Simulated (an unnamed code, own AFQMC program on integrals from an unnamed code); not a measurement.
CH5ClGaSe, doublet in def2-SVP, levels against AFQMC with the constraint released

```xyz
9

C    -1.3370   -0.6947    0.0414
Ga    0.6360   -0.9407   -0.1972
Cl    1.3240   -0.6437   -2.2910
Se    1.5806    1.7057    0.3473
H    -1.8408   -1.6410   -0.2083
H    -1.5811   -0.4273    1.0796
H    -1.6909    0.0892   -0.6457
H     0.6726    2.1764    1.4077
H     0.7316    2.2793   -0.7073
```

Basis def2-SVP. Only valence electrons are correlated. Integrals, coupled cluster, full CI and functionals: unnamed code; the random walks run on the same integrals in our own AFQMC program. ph-AFQMC/CISD is guided by a CISD state made of CCSD amplitudes; releasing the constraint for a short imaginary time cuts its bias at the price of noise, slowly where states lie close. ± is one standard error of the sampling. No spin–orbit coupling.

Determinant: UHF, the one that the program's search chose, which needn't be the lowest solution. The geometry is a PBE0/def2-SVP stationary point of this or a neighbouring charge and spin state.

No full CI on the walks' own integrals is used here. The released AFQMC energy serves as the reference, which it does only where one determinant dominates, the energy is flat over the last release times and near the phaseless one (40 meV or 2 meV an electron, half that with transition metals). On small molecules, where full CI could be run and the noise was under 10 meV, such values lay within 10 meV of it in 19 cases of 20, a flattering rate, since the rule was set on those same cases; what remains of the bias isn't in the error bar.

Cautions: no relativity below Rb; no spin-orbit coupling; inner d shell frozen; the released value is read at 0.90 1/Eh with a noise of 15 meV, more than in the cases checked (meV from the phaseless value at times in 1/Eh: 0 ± 8 at 0.21, -3 ± 8 at 0.42, -8 ± 7 at 0.63, -14 ± 15 at 0.90).

The T1 diagnostic is 0.0114, the weight of the determinant in the CISD state is 0.802 and the ⟨S²⟩ of the determinant is 0.757. The size of the correlated space is 25 electrons in 87 orbitals.

```csv
level,correlation energy (eV)
MP2,-12.5472
CCSD,-14.0360
CCSD(T),-14.4013
```

(1) Estimate where AFQMC with the constraint released lies against CCSD(T) on the same integrals.

(1) 1.49 ± 0.34 kcal/mol below CCSD(T).

Reference: AFQMC with the constraint released, correlation energy -14.466 ± 0.015 eV.

| level | E − E(reference) (kcal/mol) | share of correlation (%) |
| --- | --- | --- |
| CCSD(T) | 1.49 ± 0.34 | 99.55 |
| ph-AFQMC/CISD | 0.33 ± 0.38 | 99.90 |

Released energies are given only where the last usable release times agree within the noise; a slower fall can still hide under it.

Wall-clock, with 9 atoms in the input: CCSD(T)/def2-SVP in the unnamed code, 8 s on one NVIDIA H100 GPU, with one thread of AMD EPYC 7R13 (Zen 3). Time covers all that its run computed. The hosts and some GPUs were shared, and the unnamed code was a development build.
